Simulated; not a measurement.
Worked example: C2HF3 + CF3 → C2HF2 + CF4

Species: C2HF3 (trifluoroethylene) `FC=C(F)F`, singlet; CF3 (trifluoromethyl radical) `F[C](F)F`, doublet; C2HF2 `F/[C]=C\F`, doublet; CF4 (tetrafluoromethane) `FC(F)(F)F`, singlet. A radical takes F: the energy is the difference in strength between two C–F bonds in different surroundings.

Shapes, held fixed at every level: PBE0-D4/def2-TZVP. Programs: an electronic-structure code. The zero-point and thermal change to 298 K, harmonic and unscaled (PBE0-D4/def2-TZVP), is -0.5 kJ/mol.

At B2PLYP/def2-TZVPP; 1 Eh = 2625.50 kJ/mol:

```
species  energy (Eh)
  C2HF3  -376.230562
    CF3  -337.529101
  C2HF2  -276.308404
    CF4  -437.451749
```

Problem. Work out ΔH(298 K) of the reaction at this level.

Solution. 
1. Products less reactants: (-276.308404) + (-437.451749) − [(-376.230562) + (-337.529101)] = -0.000490 Eh = -1.3 kJ/mol.
2. With the thermal change: -1.3 + (-0.5) = -1.8 kJ/mol.

Other levels give -27.1 (HF/def2-TZVPP) to +1.8 kJ/mol (B3LYP-D4/def2-TZVPP). No measured value is set beside it here. Spin contamination: C2HF2 (⟨S²⟩ up to 0.94). Open shells run unrestricted. That is about zero within the method's error.

Cost: 32 timed runs behind this (inputs of 4 to 6 atoms) needed 1.4 to 84 s of wall time each (median 3.4 s), on 2 threads (processor not recorded). Of these: PBE0-D4/def2-TZVPP single point (4 runs), 1.4 to 2.6 s each; PBE0-D4/def2-TZVP vibrational analysis (4 runs), 20 to 53 s each. This isn't a like-for-like benchmark. The program was a development build.
